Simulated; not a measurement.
C3H7F (SMILES CCCF): from total energies to a heat of formation

C3H7F: 11 atoms, total charge 0, spin state singlet. SMILES: `CCCF`. Geometry: relaxed at PBE0-D4/def2-TZVP. This is one conformer, not always the lowest.

Total energies at r2SCAN/6-31G* (spherical functions); the atoms run unrestricted:

```tsv
species	state	energy (Eh)
C3H7F	singlet	-218.238455
C	triplet	-37.819203
F	doublet	-99.673592
H	doublet	-0.498227
```

Harmonic wavenumbers at B3LYP/6-31G*, in cm⁻¹: 149, 228, 317, 482, 780, 880, 932, 995, 1093, 1136, 1193, 1284, 1318, 1401, 1434, 1455, 1507, 1526, 1540, 1547, 3035, 3042, 3051, 3074, 3087, 3116, 3135.

Measured heats of formation of the gaseous atoms at 298.15 K, in kJ/mol: C 716.9, F 79.4, H 218.0. Spin-orbit lowering of the atoms at 298 K (mean of the ground term's levels less their thermal mean, from spectra), in kJ/mol: C 0.02, F 1.29. Take 1 Eh = 2625.50 kJ/mol, 1 cm⁻¹ = 0.0119627 kJ/mol, RT = 2.479 kJ/mol.

Problem. Work out the heat of formation of the gas at 298 K.

Solution. 
1. Electronic atomisation energy: 3 × (-37.819203) + (-99.673592) + 7 × (-0.498227) − (-218.238455) = 1.619665 Eh = 4252.4 kJ/mol.
2. Zero-point energy: half the sum of the wavenumbers, 21368.5 cm⁻¹ = 255.6 kJ/mol.
3. Thermal vibrational enthalpy, Σ hcν̃/(exp(hcν̃/kT) − 1): 5.7 kJ/mol. Translation, rotation and pV of a non-linear molecule: 4 RT = 9.9 kJ/mol.
4. The 11 free atoms carry 5/2 RT each: 68.2 kJ/mol.
5. Spin-orbit coupling lowers the free atoms by 3 × 0.02 + 1.29 = 1.4 kJ/mol.
6. Atomisation enthalpy at 298 K: 4252.4 − 1.4 − 255.6 − 5.7 − 9.9 + 68.2 = 4048.0 kJ/mol.
7. Sum of the atoms' heats of formation: 3756.1 kJ/mol. Heat of formation: 3756.1 − 4048.0 = -291.9 kJ/mol.

The tabulated value is -285.9 kJ/mol (CRC Handbook of Chemistry and Physics), so this level is off by -6.0 kJ/mol, or 0.1 % of the atomisation enthalpy that the table implies (4041.9 kJ/mol). So close a hit in a small basis owes something to errors that cancel. Anharmonicity and any spin-orbit splitting of the molecule are left out.

Time and hardware: 5 timed runs behind this took 0.42 s to 2.2 min of wall time each (median 1.2 s), on one thread of Arm Neoverse V1. Launch command of the longest: `dft run run.yaml --threads 1 --pin off --max-ram 3480MiB --events-out events.jsonl --progress --plain --runs-dir runs`. The hosts were shared with other jobs. The program was a development build.
